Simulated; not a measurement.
Input (CAM-B3LYP/def2-TZVPD):

Input:
```yaml
crystal:
  periodic: [false, false, false]
  atoms:
    - {symbol: O, position_ang: [0.02204159, 1.10436371, -0.00118827]}
    - {symbol: H, position_ang: [-0.92327012, 1.31460394, 0.01604549]}
    - {symbol: Cl, position_ang: [0.04393750, -0.59703021, -0.00038467]}
basis:
  gaussian:
    orbitals: def2-TZVPD
hamiltonian:
  xc: {name: CAM-B3LYP}
total_charge: 1
magnetization: {spin_polarized: true, initial_magnetization: 1}
```

Output:

```
Functional definition: CAM-B3LYP
integrals: 0.02 GiB planned
531 factors; their error is unknown
integrals: 0.06 GiB planned
162 factors; integrals over basis functions are off by at most 4.8e-5 eV
mean field: 0.32 GiB planned
mean field evaluation 1: about -14563.2193 eV, gradient 5.7e1 eV
mean field evaluation 2: about -14530.9766 eV, gradient 1.0e2 eV
mean field evaluation 4: about -14573.8384 eV, gradient 3.9e0 eV
mean field evaluation 8: about -14573.9048 eV, gradient 1.2e-1 eV
mean field evaluation 16: about -14573.9279 eV, gradient 3.0e-3 eV
mean field -14573.92795005 eV, -535.5819736010 hartree, gradient 4.2e-5 eV, S^2 0.756020; 1 other end points of the search recorded, 0 dependent functions left out
reference -14573.92802799 eV, -535.5819764653 hartree; 13, 12 occupied and 82, 83 virtual orbitals, 531 factors
Total energy: -14573.92802799 eV, -535.5819764653 hartree
```
